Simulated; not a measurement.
Input for the program: R-B97M-V/def2-TZVPPD on SO2 (SMILES O=S=O). Files ending in .json are basis or fitting sets from the Basis Set Exchange.

Input:
```yaml
crystal:
  periodic: [false, false, false]
  atoms:
    - {symbol: O, position_ang: [-0.22253875, 0.94552818, 3.55411665]}
    - {symbol: S, position_ang: [0.63944537, -0.14474379, 3.16197660]}
    - {symbol: O, position_ang: [0.12809542, -1.48524251, 3.32621165]}
basis:
  gaussian:
    orbitals: def2-TZVPPD.json
hamiltonian:
  xc: {name: B97M-V}
scf: {lower_state_search: off}
```

The head of its log:

```
WARN dft: RAYON_NUM_THREADS=2 ignored (pool sized by the plan → 2); use --threads N
Functional definition: B97M-V
these checks for a lower state are left out or cut short: stability, starts, cluster_reference, orbital_swaps, neighbouring_geometries, increment
integrals: 0.05 GiB planned
686 factors; their error is unknown
mean field: 0.42 GiB planned
mean field evaluation 1: about -14918.5274 eV, gradient 7.2e1 eV
mean field evaluation 2: about -14877.3794 eV, gradient 1.6e2 eV
```

Task: Predict the final total energy.

Result: -548.5614 hartree.
